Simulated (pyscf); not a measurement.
PySCF, gas phase, ωB97X-D3(BJ)/def2-SVP geometries.

PBE/def2-TZVP puts the barrier of `[F][Si]([F])([F])[F]` + `[F][SiH]` [singlet] → `[F][Si][F]` [singlet] + `[F][SiH]([F])[F]` (four-centre exchange; singlet surface; F–Si, H–Si broken, F–Si, H–Si formed) at 2.8 kcal/mol and the reaction energy at -18.8 kcal/mol, from the separated reactants. What do PBE0-D3(BJ)/def2-TZVP, M06-2X/def2-TZVP, ωB97M-D3(BJ)/def2-TZVP give on the same structures?

PBE0-D3(BJ): ΔE‡ = 3.4 kcal/mol, ΔE = -17.1 kcal/mol; M06-2X: ΔE‡ = 6.7 kcal/mol, ΔE = -16.2 kcal/mol; ωB97M-D3(BJ): ΔE‡ = 5.8 kcal/mol, ΔE = -18.0 kcal/mol. PBE's barrier lies under all of them, by 0.7 to 4.0 kcal/mol. Its reaction energy lies under all of them, by 0.9 to 2.6 kcal/mol. On the reactant side the descent ends in an adduct with a F–Si, H–Si contact, 0.5 kcal/mol over the separated species and 2.9 kcal/mol under the saddle at ωB97X-D3(BJ)/def2-TZVP. What is counted as formed (F–Si, H–Si) is already present as a longer contact in the reactant adduct. At ωB97X-D3(BJ)/def2-SVP, where the structures were found, both this adduct and the saddle lie below the separated reactants; they come out above them only in the single points with the larger basis, so the binding depends on the basis. Basis-set superposition error inflates binding in a small basis, and only a relaxation in the larger one could tell whether the adduct is bound there. At ωB97X-D3(BJ)/def2-TZVP the barrier from the zero used here is 3.3 kcal/mol. This is the saddle that the search found; another between the same sides may lie lower.
